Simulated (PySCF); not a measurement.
Compound: C₄H₃ClO.
Bonds: C1–C2, C2–C3 (triple), C3–C4, C4–O5 (double), C4–Cl6. Hydrogens: H7, H8, H9 on C1.

Computed with PySCF 2.14.0, PBE0-D3(BJ)/def2-SVP geometry optimisation, gas phase.

Problem. Give the optimised bond lengths and angles.

Solution. 
```tsv
bond	length (Å)
C1–C2	1.447
C2≡C3	1.214
C3–C4	1.432
C4=O5	1.187
C4–Cl6	1.782
C1–H7, C1–H8, C1–H9	1.101
```

Bonds in one row agree within 0.01 Å and their mean is given. A selection of angles:
```tsv
angle	degrees
C2–C1–H7	111.3
C2–C1–H8	110.4
H7–C1–H8	108.5
C1–C2–C3	179.9
C2–C3–C4	179.0
C3–C4–O5	127.2
C3–C4–Cl6	111.4
O5–C4–Cl6	121.4
```

The 6 heavy atoms lie in one plane (0.002 Å rms). The C–C distances run from 1.214 Å (C2≡C3, drawn triple) to 1.447 Å (C1–C2, drawn single), a spread of 0.233 Å.

Point group: Cs (tolerance 0.08 Å). Stationary, but not proved a minimum.

The PBE0-D3(BJ)/def2-SVP geometry optimisation behind this (9 atoms in its input) took 33 s (wall time) on one thread of Intel Xeon Platinum 8259CL, with a peak memory of 0.43 GiB. The host was shared with other jobs.
